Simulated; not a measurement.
C3H6O2 can be A, `C=C(O)OC`, or B, `OC1COC1`.

Calculated with an electronic-structure code (gas phase, PBE0-D4/def2-TZVP geometries, no zero-point term in ΔE). CBS: MP2 limit from def2 TZ/QZ plus the TZ coupled-cluster correction, frozen cores. Functionals use def2-TZVPP. B3LYP here is the variant with VWN-RPA as its local correlation; programs differ in this. One conformer a species, not always the lowest.

A:

Z-matrix (Å, degrees):
```
C
O 1 1.410
H 1 1.088 2 106.3
H 1 1.094 2 110.8 3 119.2
H 1 1.094 2 110.8 3 -119.2
C 2 1.347 1 117.1 3 -180.0
O 6 1.343 2 110.0 1 180.0
C 6 1.332 2 127.4 1 -0.0
H 7 0.963 6 107.6 2 -0.0
H 8 1.079 6 118.9 2 180.0
H 8 1.077 6 121.8 2 -0.0
```

B:

Z-matrix (Å, degrees):
```
C
C 1 1.525
O 1 1.398 2 113.9
C 1 1.535 2 84.2 3 -118.9
H 1 1.095 2 113.0 3 128.7
O 2 1.435 1 91.4 3 129.8
H 2 1.093 1 118.0 3 -113.9
H 2 1.096 1 111.9 3 15.2
H 3 0.960 1 109.2 2 172.4
H 4 1.097 1 112.2 2 103.5
H 4 1.094 1 118.1 2 -126.7
```

Problem. Which is lower in electronic energy at CCSD(T)/CBS, and by how much? (Best estimate.)

Solution. The calculation gave: A, by 55.7 kJ/mol.

Problem. Give E(B) − E(A) in kJ/mol with B3LYP, PBE0-D4, PBE-D4, CCSD(T)/def2-TZVPP, B2PLYP, MP2/def2-TZVPP, CCSD/def2-TZVPP. (Best estimate.)

Solution. The program gave: B3LYP 70.4, PBE0-D4 53.0, PBE-D4 59.5, CCSD(T)/def2-TZVPP 54.9, B2PLYP 65.7, MP2/def2-TZVPP 55.3, CCSD/def2-TZVPP 52.6. None reverses the order clearly.

Largest T1 diagnostic: 0.012.

From PBE to PBE0 (25 % exact exchange), in def2-TZVPP and without D4, E(B) − E(A) moves by −6.6 kJ/mol. In def2-TZVPP, CCSD(T) changes the Hartree–Fock value by −11.7 kJ/mol (the triples alone add +2.2 kJ/mol) and MP2 changes it by −11.2 kJ/mol.

Wall times of runs on species here (11 atoms): PBE-D4/def2-TZVPP single point (2 runs), 1.2 to 1.9 s each; PBE0-D4/def2-TZVPP single point (2 runs), 1.3 to 1.9 s each; PBE0-D4/def2-TZVP relaxation (2 runs), 14 to 15 s each; CCSD(T)/def2-TZVPP single point (2 runs), 52 s to 1.9 min each. They ran on 4 threads of Arm Neoverse V2 or Intel Xeon Platinum 8581C. The hosts were shared, and the program was a development build.
